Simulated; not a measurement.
## Molecular dynamics of AlH3O2

Input file:

```yaml
crystal:
  periodic: [false, false, false]
  atoms:
    - { symbol: Al, position_ang: [0.1876, 0.1941, 0.2127] }
    - { symbol: H, position_ang: [0.0232, -1.5656, -0.7261] }
    - { symbol: O, position_ang: [1.5054, -0.6413, 0.6139] }
    - { symbol: H, position_ang: [0.8167, -1.3921, -0.1632] }
    - { symbol: O, position_ang: [-0.9157, 1.3944, 0.1105] }
    - { symbol: H, position_ang: [-1.6172, 2.0105, -0.0479] }
magnetization:
  spin_polarized: true
basis:
  gaussian: { orbitals: cc-pVDZ }
hamiltonian:
  xc: pbe
md:
  timestep: 0.5
  n_steps: 150
  ensemble: nve
  temperature: 1000.0
  initial_velocities: maxwell_boltzmann
  seed: 786337
```

Command:

```bash
$ dft run input.yaml --threads 1 --pin off --max-ram 2048MiB --backend cpu --events-out ev --progress --plain --runs-dir out
```

It starts from a rough guess of a transition structure, not a stationary point.

Output, in part (one step line in 3, the closing report, with atoms numbered from 0):

```
md step     0: t =     0.00 fs  T =  1000.0 K  F+E_penalty+E_count = -10731.31346948 eV  E_kin = 0.517040 eV  conserved = -10730.79642948 eV  (27 SCF iters)
md step     3: t =     1.50 fs  T =  1187.7 K  F+E_penalty+E_count = -10731.41039806 eV  E_kin = 0.614077 eV  conserved = -10730.79632117 eV  (32 SCF iters)
md step     6: t =     3.00 fs  T =  1488.2 K  F+E_penalty+E_count = -10731.56532350 eV  E_kin = 0.769442 eV  conserved = -10730.79588119 eV  (32 SCF iters)
md step     9: t =     4.50 fs  T =  1965.8 K  F+E_penalty+E_count = -10731.81455845 eV  E_kin = 1.016414 eV  conserved = -10730.79814406 eV  (31 SCF iters)
md step    12: t =     6.00 fs  T =  2214.0 K  F+E_penalty+E_count = -10731.94253598 eV  E_kin = 1.144708 eV  conserved = -10730.79782839 eV  (29 SCF iters)
md step    15: t =     7.50 fs  T =  2608.0 K  F+E_penalty+E_count = -10732.14364816 eV  E_kin = 1.348460 eV  conserved = -10730.79518791 eV  (28 SCF iters)
md step    18: t =     9.00 fs  T =  3424.3 K  F+E_penalty+E_count = -10732.57139840 eV  E_kin = 1.770513 eV  conserved = -10730.80088561 eV  (28 SCF iters)
md step    21: t =    10.50 fs  T =  3633.1 K  F+E_penalty+E_count = -10732.67591704 eV  E_kin = 1.878470 eV  conserved = -10730.79744709 eV  (29 SCF iters)
md step    24: t =    12.00 fs  T =  3837.1 K  F+E_penalty+E_count = -10732.78060531 eV  E_kin = 1.983928 eV  conserved = -10730.79667744 eV  (26 SCF iters)
md step    27: t =    13.50 fs  T =  4270.4 K  F+E_penalty+E_count = -10733.00698600 eV  E_kin = 2.207967 eV  conserved = -10730.79901949 eV  (27 SCF iters)
md step    30: t =    15.00 fs  T =  4316.0 K  F+E_penalty+E_count = -10733.03257190 eV  E_kin = 2.231537 eV  conserved = -10730.80103508 eV  (26 SCF iters)
md step    33: t =    16.50 fs  T =  3946.8 K  F+E_penalty+E_count = -10732.83508214 eV  E_kin = 2.040675 eV  conserved = -10730.79440752 eV  (27 SCF iters)
md step    36: t =    18.00 fs  T =  4027.4 K  F+E_penalty+E_count = -10732.88492642 eV  E_kin = 2.082342 eV  conserved = -10730.80258465 eV  (29 SCF iters)
md step    39: t =    19.50 fs  T =  3287.1 K  F+E_penalty+E_count = -10732.49675831 eV  E_kin = 1.699573 eV  conserved = -10730.79718555 eV  (28 SCF iters)
md step    42: t =    21.00 fs  T =  2560.4 K  F+E_penalty+E_count = -10732.11860338 eV  E_kin = 1.323819 eV  conserved = -10730.79478410 eV  (29 SCF iters)
md step    45: t =    22.50 fs  T =  2483.6 K  F+E_penalty+E_count = -10732.08133600 eV  E_kin = 1.284119 eV  conserved = -10730.79721674 eV  (29 SCF iters)
md step    48: t =    24.00 fs  T =  2445.3 K  F+E_penalty+E_count = -10732.06514277 eV  E_kin = 1.264328 eV  conserved = -10730.80081491 eV  (29 SCF iters)
md step    51: t =    25.50 fs  T =  2115.0 K  F+E_penalty+E_count = -10731.88599964 eV  E_kin = 1.093534 eV  conserved = -10730.79246600 eV  (30 SCF iters)
md step    54: t =    27.00 fs  T =  2702.5 K  F+E_penalty+E_count = -10732.19883125 eV  E_kin = 1.397319 eV  conserved = -10730.80151239 eV  (29 SCF iters)
md step    57: t =    28.50 fs  T =  2833.4 K  F+E_penalty+E_count = -10732.26306792 eV  E_kin = 1.464957 eV  conserved = -10730.79811097 eV  (29 SCF iters)
md step    60: t =    30.00 fs  T =  2779.4 K  F+E_penalty+E_count = -10732.23375043 eV  E_kin = 1.437077 eV  conserved = -10730.79667314 eV  (29 SCF iters)
md step    63: t =    31.50 fs  T =  2960.4 K  F+E_penalty+E_count = -10732.32949204 eV  E_kin = 1.530661 eV  conserved = -10730.79883084 eV  (25 SCF iters)
md step    66: t =    33.00 fs  T =  2909.7 K  F+E_penalty+E_count = -10732.30522558 eV  E_kin = 1.504412 eV  conserved = -10730.80081385 eV  (26 SCF iters)
md step    69: t =    34.50 fs  T =  2622.1 K  F+E_penalty+E_count = -10732.14762489 eV  E_kin = 1.355749 eV  conserved = -10730.79187611 eV  (28 SCF iters)
md step    72: t =    36.00 fs  T =  3533.2 K  F+E_penalty+E_count = -10732.62912354 eV  E_kin = 1.826793 eV  conserved = -10730.80233005 eV  (28 SCF iters)
md step    75: t =    37.50 fs  T =  3955.1 K  F+E_penalty+E_count = -10732.84504059 eV  E_kin = 2.044941 eV  conserved = -10730.80010003 eV  (26 SCF iters)
md step    78: t =    39.00 fs  T =  3801.5 K  F+E_penalty+E_count = -10732.76161439 eV  E_kin = 1.965508 eV  conserved = -10730.79610640 eV  (28 SCF iters)
md step    81: t =    40.50 fs  T =  4000.8 K  F+E_penalty+E_count = -10732.86548242 eV  E_kin = 2.068567 eV  conserved = -10730.79691499 eV  (29 SCF iters)
md step    84: t =    42.00 fs  T =  4324.7 K  F+E_penalty+E_count = -10733.03775369 eV  E_kin = 2.236065 eV  conserved = -10730.80168842 eV  (30 SCF iters)
md step    87: t =    43.50 fs  T =  4047.4 K  F+E_penalty+E_count = -10732.88708969 eV  E_kin = 2.092649 eV  conserved = -10730.79444027 eV  (29 SCF iters)
md step    90: t =    45.00 fs  T =  4441.2 K  F+E_penalty+E_count = -10733.09695241 eV  E_kin = 2.296294 eV  conserved = -10730.80065887 eV  (30 SCF iters)
md step    93: t =    46.50 fs  T =  4648.5 K  F+E_penalty+E_count = -10733.20320808 eV  E_kin = 2.403474 eV  conserved = -10730.79973371 eV  (29 SCF iters)
md step    96: t =    48.00 fs  T =  4432.1 K  F+E_penalty+E_count = -10733.08810734 eV  E_kin = 2.291596 eV  conserved = -10730.79651176 eV  (25 SCF iters)
md step    99: t =    49.50 fs  T =  4535.5 K  F+E_penalty+E_count = -10733.14372110 eV  E_kin = 2.345023 eV  conserved = -10730.79869846 eV  (25 SCF iters)
md step   102: t =    51.00 fs  T =  4420.6 K  F+E_penalty+E_count = -10733.09007708 eV  E_kin = 2.285624 eV  conserved = -10730.80445295 eV  (26 SCF iters)
md step   105: t =    52.50 fs  T =  3210.1 K  F+E_penalty+E_count = -10732.45383174 eV  E_kin = 1.659725 eV  conserved = -10730.79410677 eV  (27 SCF iters)
md step   108: t =    54.00 fs  T =  2918.1 K  F+E_penalty+E_count = -10732.30735161 eV  E_kin = 1.508763 eV  conserved = -10730.79858814 eV  (27 SCF iters)
md step   111: t =    55.50 fs  T =  3065.7 K  F+E_penalty+E_count = -10732.38540650 eV  E_kin = 1.585100 eV  conserved = -10730.80030620 eV  (27 SCF iters)
md step   114: t =    57.00 fs  T =  2822.1 K  F+E_penalty+E_count = -10732.25598596 eV  E_kin = 1.459145 eV  conserved = -10730.79684073 eV  (25 SCF iters)
md step   117: t =    58.50 fs  T =  2867.8 K  F+E_penalty+E_count = -10732.27997797 eV  E_kin = 1.482762 eV  conserved = -10730.79721560 eV  (26 SCF iters)
md step   120: t =    60.00 fs  T =  3000.8 K  F+E_penalty+E_count = -10732.35336820 eV  E_kin = 1.551510 eV  conserved = -10730.80185771 eV  (28 SCF iters)
md step   123: t =    61.50 fs  T =  2563.0 K  F+E_penalty+E_count = -10732.11805982 eV  E_kin = 1.325190 eV  conserved = -10730.79286938 eV  (29 SCF iters)
md step   126: t =    63.00 fs  T =  3008.1 K  F+E_penalty+E_count = -10732.35609926 eV  E_kin = 1.555288 eV  conserved = -10730.80081171 eV  (29 SCF iters)
md step   129: t =    64.50 fs  T =  3272.2 K  F+E_penalty+E_count = -10732.49042516 eV  E_kin = 1.691841 eV  conserved = -10730.79858446 eV  (29 SCF iters)
md step   132: t =    66.00 fs  T =  3325.5 K  F+E_penalty+E_count = -10732.51523665 eV  E_kin = 1.719409 eV  conserved = -10730.79582812 eV  (27 SCF iters)
md step   135: t =    67.50 fs  T =  3852.9 K  F+E_penalty+E_count = -10732.79037539 eV  E_kin = 1.992096 eV  conserved = -10730.79827968 eV  (28 SCF iters)
md step   138: t =    69.00 fs  T =  4235.2 K  F+E_penalty+E_count = -10732.99342618 eV  E_kin = 2.189771 eV  conserved = -10730.80365533 eV  (28 SCF iters)
md step   141: t =    70.50 fs  T =  3590.1 K  F+E_penalty+E_count = -10732.65135834 eV  E_kin = 1.856245 eV  conserved = -10730.79511380 eV  (28 SCF iters)
md step   144: t =    72.00 fs  T =  3393.5 K  F+E_penalty+E_count = -10732.55461454 eV  E_kin = 1.754590 eV  conserved = -10730.80002475 eV  (29 SCF iters)
md step   147: t =    73.50 fs  T =  3106.3 K  F+E_penalty+E_count = -10732.40558012 eV  E_kin = 1.606093 eV  conserved = -10730.79948700 eV  (30 SCF iters)
md step   150: t =    75.00 fs  T =  2503.6 K  F+E_penalty+E_count = -10732.09060432 eV  E_kin = 1.294442 eV  conserved = -10730.79616277 eV  (29 SCF iters)
Total energy: -10732.09064356 eV, -394.3970566787 hartree
Atom 0 at    -0.154631    -0.299898    -0.095012 Å, force     0.618129     2.940472     1.643963 eV/Å
Atom 1 at    -1.201706    -1.194825    -0.863561 Å, force     0.213816    -0.435933    -0.062232 eV/Å
Atom 2 at     1.542835    -0.025852     0.745274 Å, force     1.438724    -3.000971    -0.966106 eV/Å
Atom 3 at     2.446492    -0.643266     0.754204 Å, force    -3.291029     1.964738    -0.245850 eV/Å
Atom 4 at    -0.532436     1.585628     0.413937 Å, force     1.732930    -3.909211    -1.151788 eV/Å
Atom 5 at     0.461197     1.310349     0.507469 Å, force    -0.712571     2.440905     0.782013 eV/Å
Dipole moment:     0.384273    -0.805119    -0.218786 e Å
```

All steps were run. The conserved energy stayed within 1.3 meV per atom of its start (net change 0.044 meV per atom), so the integration is sound. The system heated up, since it started high on the potential surface and ran downhill. A run of 0.075 ps of so small a system gives no equilibrium averages. The orbitals stay closed-shell, which can raise the energy where a bond breaks towards radicals; this wasn't checked here.

The step under study would form H2–H4 and break Al1–H2, O3–H4. These pairs go: H2–H4 0.99 → 4.03 Å, Al1–H2 2.00 → 1.58 Å, O3–H4 1.28 → 1.09 Å. In the last frame they stand as before the step (other bonds may differ from the relaxed reactants and products). These pairs come and go: their bonding changes 6 times, last at 46 of 75 fs, so the outcome isn't settled. Also parted: Al1–H4 1.75 → 2.76 Å. Also joined: Al1–H6 2.57 → 1.83 Å. It ends as one piece, AlH3O2. Pairs count as bonded within 1.25 times the sum of covalent radii (0.12 Å more for H–H).

Last frame:

```xyz
6
Properties=species:S:1:pos:R:3
Al -0.155 -0.300 -0.095
H -1.202 -1.195 -0.864
O 1.543 -0.026 0.745
H 2.446 -0.643 0.754
O -0.532 1.586 0.414
H 0.461 1.310 0.507
```

Time of the run: 4.8 min on 1 thread of Arm Neoverse V1 (shared host), peak memory 0.11 GiB.
